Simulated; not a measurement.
# C3H5 (charge +1): composite energy at a relaxed geometry, by script

A script is to give a composite energy at a relaxed geometry; the system is C3H5 (charge +1). SMILES: C=C[CH2+].

Computed with the Python package of the program. The levels of theory stand in the script.

### Step 1. Starting point

Bond lengths: C1–C2 1.378 Å, C2–C3 1.378 Å, C1–H4 1.086 Å, C1–H5 1.085 Å, C2–H6 1.085 Å, C3–H7 1.085 Å, C3–H8 1.085 Å. Angles: C1–C2–C3 120.5°, C1–C2–H6 119.7°, C3–C2–H6 119.7°, C2–C1–H4 121.5°, C2–C1–H5 121.4°, H4–C1–H5 117.0°, C2–C3–H7 121.5°, C2–C3–H8 121.4°, H7–C3–H8 117.0°.

c3h5.xyz, read by the script:

```xyz
8

C    -0.43168    0.92920   -0.64004
C     0.28837    0.27073    0.33313
C     0.24632   -1.10319    0.42606
H    -1.04587    0.39010   -1.35450
H    -0.40864    2.01045   -0.72629
H     0.89289    0.83945    1.03256
H    -0.34801   -1.70061   -0.25788
H     0.80663   -1.63612    1.18696
```

### Step 2. The script

Contents of composite_c3h5.py:

```python
"""Relax C3H5(+) cheaply, then refine its energy."""

import dft as az
import numpy as np

c3h5 = az.Crystal.molecule_from_extxyz("c3h5.xyz")

setup = (
    c3h5.calculation()
    .basis(gaussian="def2-SVP")
    .functional("PBE0")
    .charge(1)
)
symbols = [site.symbol for site in c3h5.cartesian_sites]
start = np.array([site.position_ang for site in c3h5.cartesian_sites], dtype=float)
rep = setup.relax(force_tolerance=0.01).run(threads=1).report
end = np.array(rep["positions_ang"])
print("final positions (A) and the move of each atom")
for symbol, xyz, old in zip(symbols, end, start):
    print(f"{symbol:2s} {xyz[0]:10.5f} {xyz[1]:10.5f} {xyz[2]:10.5f}   {np.linalg.norm(xyz - old):7.4f}")

minimum = az.Crystal.molecule()
for symbol, place in zip(symbols, end):
    minimum = minimum.atom(symbol, place.tolist())
at_minimum = minimum.calculation().charge(1)
# MP2 extrapolated to the basis limit, plus the small-basis difference CCSD(T) - MP2
level = lambda method, basis: at_minimum.basis(gaussian=basis).correlation(method).run(threads=1).report
small, large, cluster = level("mp2", "cc-pVDZ"), level("mp2", "cc-pVTZ"), level("ccsd_t", "cc-pVDZ")
corr = lambda each: (each["free_energy_ev"] - each["reference_energy_ev"]) / 27.211386246
mp2_limit = (27 * corr(large) - 8 * corr(small)) / 19
pieces = {"HF / cc-pVTZ": large["reference_energy_ev"] / 27.211386246, "MP2 correlation, DZ-TZ limit": mp2_limit, "CCSD(T) - MP2 / cc-pVDZ": corr(cluster) - corr(small)}
for name, value in pieces.items():
    print(f"{name:32s} {value:14.6f} Ha")
print(f"{'sum':32s} {sum(pieces.values()):14.6f} Ha")
print("T1 diagnostic", round(cluster["correlation"]["coupled_cluster"]["t1_diagnostic"], 4))
```

### Step 3. The run

Run with:

```bash
$ python composite_c3h5.py
```

What it wrote:

```text
final positions (A) and the move of each atom
C    -0.43000    0.92320   -0.63773    0.0066
C     0.29873    0.28112    0.34601    0.0195
C     0.24398   -1.09808    0.42261    0.0066
H    -1.04556    0.36019   -1.35110    0.0301
H    -0.41739    2.01585   -0.73859    0.0160
H     0.90845    0.85453    1.05149    0.0288
H    -0.36377   -1.68483   -0.27821    0.0302
H     0.80558   -1.65196    1.18553    0.0159
HF / cc-pVTZ                        -116.232617 Ha
MP2 correlation, DZ-TZ limit          -0.486350 Ha
CCSD(T) - MP2 / cc-pVDZ               -0.054426 Ha
sum                                 -116.773393 Ha
T1 diagnostic 0.0155
```

It took 12 s on 1 thread of AMD EPYC 7B13 (Zen 3), shared host; peak memory 0.32 GiB.

### Step 4. Path of the relaxation of run 0

The steps of the relaxation:

```
step  energy from step 1 (eV)  largest force component (eV/Å)
   1                   0.0000                          0.4483
   2                  -0.0152                          0.1036
   3                  -0.0163                          0.0842
   4                  -0.0168                          0.0036
```

Step 1 is the start.

Before: Bond lengths: C1–C2 1.378 Å, C2–C3 1.378 Å, C1–H4 1.086 Å, C1–H5 1.085 Å, C2–H6 1.085 Å, C3–H7 1.085 Å, C3–H8 1.085 Å. Angles: C1–C2–C3 120.5°, C1–C2–H6 119.7°, C3–C2–H6 119.7°, C2–C1–H4 121.5°, C2–C1–H5 121.4°, H4–C1–H5 117.0°, C2–C3–H7 121.5°, C2–C3–H8 121.4°, H7–C3–H8 117.0°.

After: Bond lengths: C1–C2 1.382 Å, C2–C3 1.382 Å, C1–H4 1.098 Å, C1–H5 1.097 Å, C2–H6 1.095 Å, C3–H7 1.098 Å, C3–H8 1.097 Å. Angles: C1–C2–C3 118.8°, C1–C2–H6 120.6°, C3–C2–H6 120.6°, C2–C1–H4 121.3°, C2–C1–H5 121.5°, H4–C1–H5 117.2°, C2–C3–H7 121.3°, C2–C3–H8 121.5°, H7–C3–H8 117.2°.

Run 0 is this relaxation; the runs after it count from 1.

### Step 5. Run by run

The 3 runs, in the order started:

| run | basis | method | energy (eV) | iterations in all | CPU time (s) |
| --- | --- | --- | --- | --- | --- |
| 1 | cc-pVDZ | mp2 | -3172.1201 | 16 | 0.45 |
| 2 | cc-pVTZ | mp2 | -3175.1587 | 15 | 2.1 |
| 3 | cc-pVDZ | ccsd_t | -3173.6011 | 22 | 1.6 |

### Step 6. Outcome

| quantity | value |
| --- | --- |
| T1 diagnostic | 0.0155 |
| composite energy | -116.773393 Ha |
| runs compared | 3 |

All 3 runs converged (15 to 22 cycles). A T1 diagnostic under about 0.02 supports a single-reference treatment, as here. Run 0: The relaxation took 3 moves; the largest shift is 0.030 Å. The sum leaves out core correlation, relativity, the Hartree-Fock basis error and zero-point energy; a DZ-TZ extrapolation is rough. Inner cores stay frozen, so this is valence correlation. An extrapolation from small basis sets is rough.
